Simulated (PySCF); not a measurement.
PySCF job for benzene (C₆H₆), SMILES c1ccccc1, PBE/def2-TZVP. Geometry: TPSSh-D3(BJ)/def2-SVP.

```python
import numpy as np
from pyscf import gto, scf, dft, lo
from pyscf.data import radii
from pyscf.prop.polarizability import rks as pol

mol = gto.M(
    atom='''
    C    -1.39932845    0.00000000   -0.00000000
    C    -0.69966422   -1.21185399    0.00000000
    C     0.69966423   -1.21185398    0.00000000
    C     1.39932845    0.00000000    0.00000000
    C     0.69966422    1.21185399   -0.00000000
    C    -0.69966423    1.21185398   -0.00000000
    H    -2.49211889   -0.00000001    0.00000000
    H    -1.24605944   -2.15823827   -0.00000001
    H     1.24605945   -2.15823827   -0.00000001
    H     2.49211889    0.00000001   -0.00000000
    H     1.24605944    2.15823827    0.00000001
    H    -1.24605945    2.15823827    0.00000001
    ''',
    basis='def2-TZVP',
    charge=0,
    spin=0,
    symmetry=True,
    max_memory=1600,
    verbose=4,
)
mf = dft.RKS(mol, xc='pbe').density_fit(auxbasis='def2-universal-jkfit')
mf.grids.level = 3
mf.conv_tol = 1e-10
mf.max_cycle = 100
mf.kernel()
mf.analyze()

# [left out here: the lines that compute and print the populations, bond orders and multipoles]
```

It prints:

```
PySCF version 2.14.0

[INPUT] verbose = 4
[INPUT] num. atoms = 12
[INPUT] num. electrons = 42
[INPUT] charge = 0
[INPUT] spin (= nelec alpha-beta = 2S) = 0
[INPUT] symmetry True subgroup None
[INPUT] Mole.unit = angstrom
[INPUT] Symbol           X                Y                Z      unit          X                Y                Z       unit  Magmom
[INPUT]  1 C     -1.399328450000   0.000000000000   0.000000000000 AA   -2.644347528812   0.000000000000   0.000000000000 Bohr   0.0
[INPUT]  2 C     -0.699664220000  -1.211853990000   0.000000000000 AA   -1.322173754957  -2.290072144061   0.000000000000 Bohr   0.0
[INPUT]  3 C      0.699664230000  -1.211853980000   0.000000000000 AA    1.322173773855  -2.290072125164   0.000000000000 Bohr   0.0
[INPUT]  4 C      1.399328450000   0.000000000000   0.000000000000 AA    2.644347528812   0.000000000000   0.000000000000 Bohr   0.0
[INPUT]  5 C      0.699664220000   1.211853990000   0.000000000000 AA    1.322173754957   2.290072144061   0.000000000000 Bohr   0.0
[INPUT]  6 C     -0.699664230000   1.211853980000   0.000000000000 AA   -1.322173773855   2.290072125164   0.000000000000 Bohr   0.0
[INPUT]  7 H     -2.492118890000  -0.000000010000   0.000000000000 AA   -4.709422171955  -0.000000018897   0.000000000000 Bohr   0.0
[INPUT]  8 H     -1.246059440000  -2.158238270000  -0.000000010000 AA   -2.354711076529  -4.078479241855  -0.000000018897 Bohr   0.0
[INPUT]  9 H      1.246059450000  -2.158238270000  -0.000000010000 AA    2.354711095426  -4.078479241855  -0.000000018897 Bohr   0.0
[INPUT] 10 H      2.492118890000   0.000000010000   0.000000000000 AA    4.709422171955   0.000000018897   0.000000000000 Bohr   0.0
[INPUT] 11 H      1.246059440000   2.158238270000   0.000000010000 AA    2.354711076529   4.078479241855   0.000000018897 Bohr   0.0
[INPUT] 12 H     -1.246059450000   2.158238270000   0.000000010000 AA   -2.354711095426   4.078479241855   0.000000018897 Bohr   0.0

nuclear repulsion = 202.690141960858
point group symmetry = D6h, use subgroup D2h
symmetry origin: [-3.17206578e-17 -4.22942105e-17  0.00000000e+00]
symmetry axis x: [ 1.00000000e+00 -1.59941952e-17 -2.08279549e-18]
symmetry axis y: [1.59941952e-17 1.00000000e+00 1.60231114e-09]
symmetry axis z: [ 2.08279546e-18 -1.60231114e-09  1.00000000e+00]
num. orbitals of irrep Ag = 44
num. orbitals of irrep B1g = 34
num. orbitals of irrep B2g = 19
num. orbitals of irrep B3g = 14
num. orbitals of irrep Au = 14
num. orbitals of irrep B1u = 19
num. orbitals of irrep B2u = 34
num. orbitals of irrep B3u = 44
number of shells = 90
number of NR pGTOs = 324
number of NR cGTOs = 222
basis = def2-TZVP
ecp = {}


[settings echo left out]
init E= -232.583749733855
HOMO (B2g) = -0.305025263862096  LUMO (Au) = -0.114265385702483  gap/eV = 5.19084
cycle= 1 E= -231.946827745817  delta_E= 0.637  |g|= 0.504  |ddm|= 2.81
HOMO (B3g) = -0.14503108589499  LUMO (Au) = 0.0337115567877462  gap/eV = 4.86384
cycle= 2 E= -231.85350597327  delta_E= 0.0933  |g|= 0.777  |ddm|=  1.1
HOMO (B3g) = -0.232049869681924  LUMO (Au) = -0.0431597577021589  gap/eV = 5.13996
cycle= 3 E= -232.018568266892  delta_E= -0.165  |g|= 0.0525  |ddm|= 0.763
HOMO (B3g) = -0.231461203826068  LUMO (Au) = -0.0437949918368608  gap/eV = 5.10666
cycle= 4 E= -232.019203566424  delta_E= -0.000635  |g|= 0.0122  |ddm|= 0.0534
HOMO (B3g) = -0.23091679881867  LUMO (Au) = -0.0430767125434285  gap/eV = 5.11139
cycle= 5 E= -232.019237258957  delta_E= -3.37e-05  |g|= 0.000713  |ddm|= 0.0101
HOMO (B2g) = -0.230980700061628  LUMO (Au) = -0.0431340046781782  gap/eV = 5.11157
cycle= 6 E= -232.019237402046  delta_E= -1.43e-07  |g|= 4.05e-05  |ddm|= 0.000989
HOMO (B3g) = -0.230986617863401  LUMO (Au) = -0.0431401365015249  gap/eV = 5.11156
cycle= 7 E= -232.019237402542  delta_E= -4.96e-10  |g|= 3.73e-06  |ddm|= 0.000148
HOMO (B2g) = -0.230985945369849  LUMO (Au) = -0.0431395505223431  gap/eV = 5.11156
cycle= 8 E= -232.019237402544  delta_E= -1.53e-12  |g|= 2.06e-06  |ddm|= 4.43e-06
HOMO (B3g) = -0.230985928701354  LUMO (Au) = -0.043139471850364  gap/eV = 5.11156
Extra cycle  E= -232.019237402541  delta_E= 2.22e-12  |g|= 3.97e-06  |ddm|= 3.66e-06
converged SCF energy = -232.019237402541
**** SCF Summaries ****
Total Energy =                        -232.019237402541449
Nuclear Repulsion Energy =             202.690141960858142
One-electron Energy =                 -712.835622763272795
Two-electron Energy =                  278.126243399873204
Two-electron Coulomb Energy =          312.589765227644705
DFT Exchange-Correlation Energy =      -34.463521827771508
HOMO-LUMO gap [eV] =                     5.111562449861575
Wave-function symmetry = Ag
occupancy for each irrep:     Ag  B1g  B2g  B3g   Au  B1u  B2u  B3u
                               6    3    1    1    0    1    4    5
**** MO energy ****
MO #1 (Ag #1), energy= -9.88932236999956 occ= 2
MO #2 (B3u #1), energy= -9.88919191923688 occ= 2
MO #3 (B2u #1), energy= -9.88919164406984 occ= 2
[...]
pop of  2 C 3s            0.00369
pop of  2 C 4s            0.00035
pop of  2 C 5s            0.00006
pop of  2 C 2px           1.04097
pop of  2 C 2py           1.07410
pop of  2 C 2pz           0.99644
pop of  2 C 3px           0.00474
pop of  2 C 3py           0.00411
pop of  2 C 3pz           0.00180
pop of  2 C 4px           0.00073
pop of  2 C 4py           0.00070
pop of  2 C 4pz           0.00018
pop of  2 C 3dxy          0.00079
pop of  2 C 3dyz          0.00041
pop of  2 C 3dz^2         0.00195
pop of  2 C 3dxz          0.00048
pop of  2 C 3dx2-y2       0.00127
pop of  2 C 4dxy          0.00064
pop of  2 C 4dyz          0.00008
pop of  2 C 4dz^2         0.00008
pop of  2 C 4dxz          0.00006
pop of  2 C 4dx2-y2       0.00034
pop of  2 C 4f-3          0.00008
pop of  2 C 4f-2          0.00002
pop of  2 C 4f-1          0.00051
pop of  2 C 4f+0          0.00028
pop of  2 C 4f+1          0.00044
pop of  2 C 4f+2          0.00002
pop of  2 C 4f+3          0.00093
pop of  3 C 1s            1.99985
pop of  3 C 2s            0.98468
pop of  3 C 3s            0.00369
pop of  3 C 4s            0.00035
pop of  3 C 5s            0.00006
pop of  3 C 2px           1.09067
pop of  3 C 2py           1.02441
pop of  3 C 2pz           0.99644
pop of  3 C 3px           0.00379
pop of  3 C 3py           0.00506
pop of  3 C 3pz           0.00180
pop of  3 C 4px           0.00068
pop of  3 C 4py           0.00074
pop of  3 C 4pz           0.00018
pop of  3 C 3dxy          0.00151
pop of  3 C 3dyz          0.00052
pop of  3 C 3dz^2         0.00195
pop of  3 C 3dxz          0.00037
pop of  3 C 3dx2-y2       0.00055
pop of  3 C 4dxy          0.00019
pop of  3 C 4dyz          0.00005
pop of  3 C 4dz^2         0.00008
pop of  3 C 4dxz          0.00009
pop of  3 C 4dx2-y2       0.00078
pop of  3 C 4f-3          0.00008
pop of  3 C 4f-2          0.00002
pop of  3 C 4f-1          0.00041
pop of  3 C 4f+0          0.00028
pop of  3 C 4f+1          0.00054
pop of  3 C 4f+2          0.00002
pop of  3 C 4f+3          0.00093
pop of  4 C 1s            1.99985
pop of  4 C 2s            0.98468
pop of  4 C 3s            0.00369
pop of  4 C 4s            0.00035
pop of  4 C 5s            0.00006
pop of  4 C 2px           1.04097
pop of  4 C 2py           1.07410
pop of  4 C 2pz           0.99644
pop of  4 C 3px           0.00474
pop of  4 C 3py           0.00411
pop of  4 C 3pz           0.00180
pop of  4 C 4px           0.00073
pop of  4 C 4py           0.00070
pop of  4 C 4pz           0.00018
pop of  4 C 3dxy          0.00079
pop of  4 C 3dyz          0.00041
pop of  4 C 3dz^2         0.00195
pop of  4 C 3dxz          0.00048
pop of  4 C 3dx2-y2       0.00127
pop of  4 C 4dxy          0.00064
pop of  4 C 4dyz          0.00008
pop of  4 C 4dz^2         0.00008
pop of  4 C 4dxz          0.00006
pop of  4 C 4dx2-y2       0.00034
pop of  4 C 4f-3          0.00008
pop of  4 C 4f-2          0.00002
pop of  4 C 4f-1          0.00051
pop of  4 C 4f+0          0.00028
pop of  4 C 4f+1          0.00044
pop of  4 C 4f+2          0.00002
pop of  4 C 4f+3          0.00093
pop of  5 C 1s            1.99985
pop of  5 C 2s            0.98468
pop of  5 C 3s            0.00369
pop of  5 C 4s            0.00035
pop of  5 C 5s            0.00006
pop of  5 C 2px           1.04097
pop of  5 C 2py           1.07410
pop of  5 C 2pz           0.99644
pop of  5 C 3px           0.00474
pop of  5 C 3py           0.00411
pop of  5 C 3pz           0.00180
pop of  5 C 4px           0.00073
pop of  5 C 4py           0.00070
pop of  5 C 4pz           0.00018
pop of  5 C 3dxy          0.00079
pop of  5 C 3dyz          0.00041
pop of  5 C 3dz^2         0.00195
pop of  5 C 3dxz          0.00048
pop of  5 C 3dx2-y2       0.00127
pop of  5 C 4dxy          0.00064
pop of  5 C 4dyz          0.00008
pop of  5 C 4dz^2         0.00008
pop of  5 C 4dxz          0.00006
pop of  5 C 4dx2-y2       0.00034
pop of  5 C 4f-3          0.00008
pop of  5 C 4f-2          0.00002
pop of  5 C 4f-1          0.00051
pop of  5 C 4f+0          0.00028
pop of  5 C 4f+1          0.00044
pop of  5 C 4f+2          0.00002
pop of  5 C 4f+3          0.00093
pop of  6 H 1s            0.87086
pop of  6 H 2s            0.00473
pop of  6 H 3s            0.00266
pop of  6 H 2px           0.00066
pop of  6 H 2py           0.00007
pop of  6 H 2pz           0.00022
pop of  7 H 1s            0.87087
pop of  7 H 2s            0.00473
pop of  7 H 3s            0.00266
pop of  7 H 2px           0.00022
pop of  7 H 2py           0.00051
pop of  7 H 2pz           0.00022
pop of  8 H 1s            0.87087
pop of  8 H 2s            0.00473
pop of  8 H 3s            0.00266
pop of  8 H 2px           0.00022
pop of  8 H 2py           0.00051
pop of  8 H 2pz           0.00022
pop of  9 H 1s            0.87086
pop of  9 H 2s            0.00473
pop of  9 H 3s            0.00266
pop of  9 H 2px           0.00066
pop of  9 H 2py           0.00007
pop of  9 H 2pz           0.00022
pop of  10 H 1s           0.87087
pop of  10 H 2s           0.00473
pop of  10 H 3s           0.00266
pop of  10 H 2px          0.00022
pop of  10 H 2py          0.00051
pop of  10 H 2pz          0.00022
pop of  11 H 1s           0.87087
pop of  11 H 2s           0.00473
pop of  11 H 3s           0.00266
pop of  11 H 2px          0.00022
pop of  11 H 2py          0.00051
pop of  11 H 2pz          0.00022
 [note: PySCF takes these on meta-Lowdin orbitals]
 ** Mulliken atomic charges  **
charge of    0C =     -0.12079
charge of    1C =     -0.12079
charge of    2C =     -0.12079
charge of    3C =     -0.12079
charge of    4C =     -0.12079
charge of    5C =     -0.12079
charge of    6H =      0.12079
charge of    7H =      0.12079
charge of    8H =      0.12079
charge of    9H =      0.12079
charge of   10H =      0.12079
charge of   11H =      0.12079
Dipole moment(X, Y, Z, Debye): -0.00000,  0.00000,  0.00000
Mulliken charges [-0.1035 -0.1037 -0.1037 -0.1035 -0.1037 -0.1037  0.1036  0.1036  0.1036
  0.1036  0.1036  0.1036] spin [0. 0. 0. 0. 0. 0. 0. 0. 0. 0. 0. 0.]
lowdin charges [-0.1444 -0.1444 -0.1444 -0.1444 -0.1444 -0.1444  0.1444  0.1444  0.1444
  0.1444  0.1444  0.1444] spin [0. 0. 0. 0. 0. 0. 0. 0. 0. 0. 0. 0.]
meta_lowdin charges [-0.1208 -0.1208 -0.1208 -0.1208 -0.1208 -0.1208  0.1208  0.1208  0.1208
  0.1208  0.1208  0.1208] spin [0. 0. 0. 0. 0. 0. 0. 0. 0. 0. 0. 0.]
IAO charges [-0.1511 -0.151  -0.151  -0.1511 -0.151  -0.151   0.1511  0.151   0.151
  0.1511  0.151   0.151 ] spin [0. 0. 0. 0. 0. 0. 0. 0. 0. 0. 0. 0.]
bond order C1-C2: Mayer 1.420, Wiberg (Lowdin) 1.586
bond order C1-C3: Mayer 0.041, Wiberg (Lowdin) 0.242
bond order C2-C3: Mayer 1.420, Wiberg (Lowdin) 1.586
bond order C1-C4: Mayer 0.068, Wiberg (Lowdin) 0.114
bond order C2-C4: Mayer 0.041, Wiberg (Lowdin) 0.242
bond order C3-C4: Mayer 1.420, Wiberg (Lowdin) 1.586
bond order C1-C5: Mayer 0.041, Wiberg (Lowdin) 0.242
bond order C2-C5: Mayer 0.068, Wiberg (Lowdin) 0.114
bond order C3-C5: Mayer 0.041, Wiberg (Lowdin) 0.242
bond order C4-C5: Mayer 1.420, Wiberg (Lowdin) 1.586
bond order C1-C6: Mayer 1.420, Wiberg (Lowdin) 1.586
bond order C2-C6: Mayer 0.041, Wiberg (Lowdin) 0.242
bond order C3-C6: Mayer 0.068, Wiberg (Lowdin) 0.114
bond order C4-C6: Mayer 0.041, Wiberg (Lowdin) 0.242
bond order C5-C6: Mayer 1.420, Wiberg (Lowdin) 1.586
bond order C1-H7: Mayer 0.956, Wiberg (Lowdin) 0.828
bond order C2-H8: Mayer 0.956, Wiberg (Lowdin) 0.828
bond order C3-H9: Mayer 0.956, Wiberg (Lowdin) 0.828
bond order C4-H10: Mayer 0.956, Wiberg (Lowdin) 0.828
bond order C5-H11: Mayer 0.956, Wiberg (Lowdin) 0.828
bond order C6-H12: Mayer 0.956, Wiberg (Lowdin) 0.828
dipole / D [ 0.  0. -0.] traceless quadrupole (Buckingham) / D A [[ 3.8962 -0.     -0.    ]
 [-0.      3.8965  0.    ]
 [-0.      0.     -7.7927]]
ESP charges [-0.1085 -0.1407 -0.1407 -0.1085 -0.1407 -0.1407  0.1241  0.1329  0.1329
  0.1241  0.1329  0.1329]
Isotropic polarizability 66.5443285676
Polarizability anisotropy 41.4361395419
```

Self-consistency was reached. All six C atoms are equivalent by symmetry, as are all six H atoms: the spread in the ESP charges (−0.1085 against −0.1407 on C) is an artefact of the coarse fitting grid, 50 points per shell around each atom, which lacks the ring's sixfold symmetry.

Cost: very roughly 120 core-seconds.
